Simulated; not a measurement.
Two structures of C3H5NO, singlet, reached by relaxing down either side of one saddle point (PBE0-D4/def2-TZVP). Energies are electronic, without zero-point energy. Program: an electronic-structure code. Basis: def2-TZVPP and def2-QZVPP. Cores are frozen in the correlated methods. Extrapolation: Hartree–Fock as exp(−7.88 √X), correlation as X^−2.97. First:

H1  (-1.154, -1.634, -1.468)
N2  (-0.647, -0.858, -1.077)
C3  (-0.410, -0.890, 0.262)
C4  (0.432, 0.205, 0.815)
C5  (0.579, 1.409, 0.278)
O6  (-0.877, -1.742, 0.989)
H7  (-0.067, -0.314, -1.689)
H8  (0.880, -0.041, 1.772)
H9  (0.092, 1.693, -0.649)
H10  (1.172, 2.173, 0.767)
(Å)

Second:

H1  (-1.240, -2.386, -0.072)
N2  (-0.598, -0.707, -1.418)
C3  (-0.360, -0.748, -0.176)
C4  (0.360, 0.218, 0.675)
C5  (0.650, 1.459, 0.311)
O6  (-0.787, -1.799, 0.548)
H7  (-0.202, 0.122, -1.848)
H8  (0.633, -0.147, 1.660)
H9  (0.362, 1.858, -0.656)
H10  (1.181, 2.128, 0.977)
(Å)

Task: Which bonds change from the first to the second?

Result: C₃H₅NO (C=CC(N)=O) → C₃H₅NO (C=CC(=N)O); bonds formed: H1–O6; bonds broken: H1–N2.

Task: Give the saddle point's structure and its height above each. (Judge from chemistry; the value comes from the calculation.)

Result: The calculation gives: 45.11 kcal/mol above the first and 34.55 kcal/mol above the second (CCSD(T) at an estimated basis limit (MP2 extrapolated from triple and quadruple zeta, plus CCSD(T) − MP2 in triple zeta)).
```csv
atom,x (Å),y (Å),z (Å)
H1,-1.0614,-1.9669,-0.6813
N2,-0.6887,-0.8222,-1.2157
C3,-0.3334,-0.7809,0.0390
C4,0.3434,0.2585,0.8146
C5,0.7092,1.4310,0.3144
O6,-0.6924,-1.8931,0.5725
H7,-0.5374,-0.0970,-1.8998
H8,0.5290,0.0033,1.8516
H9,0.5242,1.6942,-0.7216
H10,1.2074,2.1732,0.9263
```

No T1 diagnostic of these runs exceeds 0.019. The restricted Hartree–Fock reference is unstable towards an unrestricted one at one or more of these structures.

For scale, one of the runs: CCSD(T)/def2-TZVPP, 225 basis functions, launched by `dft run in.yaml --threads 4 --pin off --events-out ev --progress --plain --max-ram 9574MiB`. Hardware: 4 CPU threads of an Arm Neoverse V1, shared host. Wall time 96 s; peak host memory 4 GiB.
